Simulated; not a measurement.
in.yaml

```yaml
crystal:
  periodic: [false, false, false]
  atoms:
    - {symbol: Ga, position_ang: [0.000000, 0.000000, 0.000000]}
    - {symbol: Br, position_ang: [0.000000, 0.000000, 2.245200]}
basis:
  gaussian: {orbitals: 6-31G}
total_charge: 1
magnetization: {spin_polarized: false, initial_magnetization: 3}
correlation: {method: fic_mrcisd_q, electrons: outside_noble_gas, active_space: {window: {electrons: 5, orbitals: 5}, states: [{multiplicity: 4, irrep: E1u, weights: [1]}]}}
```

```sh
$ dft run in.yaml --threads 1 --pin off --events-out ev --progress --plain --max-ram 2393MiB
```

(1) One thing in this input was set wrong on purpose, beside settings that are merely unusual. What is the gravest fault, and what does the program do?

Results:

(1) Irrep not in the group. How the run ends: stopped by an error.
```
855 factors; integrals over basis functions are off by at most 9.1e-8 eV
mean field evaluation 1: about -122302.8175 eV, gradient 9.4e0 eV
mean field evaluation 2: about -122302.8662 eV, gradient 9.4e0 eV
mean field evaluation 4: about -122303.5905 eV, gradient 1.2e0 eV
mean field evaluation 8: about -122303.6112 eV, gradient 1.1e-1 eV
mean field evaluation 16: about -122302.7978 eV, gradient 5.3e0 eV
mean field evaluation 32: about -122303.4491 eV, gradient 3.3e-1 eV
mean field evaluation 64: about -122303.4360 eV, gradient 1.4e-1 eV
mean field -122303.61126459 eV, -4494.5748136085 hartree, gradient 2.7e-6 eV, S^2 3.750000; 9 other end points of the search recorded, 0 dependent functions left out
reference -122303.61126459 eV, -4494.5748136085 hartree; 34, 31 occupied and 24, 27 virtual orbitals, 855 factors
Error: the irrep E1u is not accepted for these orbitals, which take A1, B1, B2, A2, or 1 to 4
```

Time and hardware: the run behind this (2 atoms in its input) lasted 3.9 s of wall time on one thread of Intel Xeon Platinum 8581C. The host was shared, so the time is rough. The program was a development build.
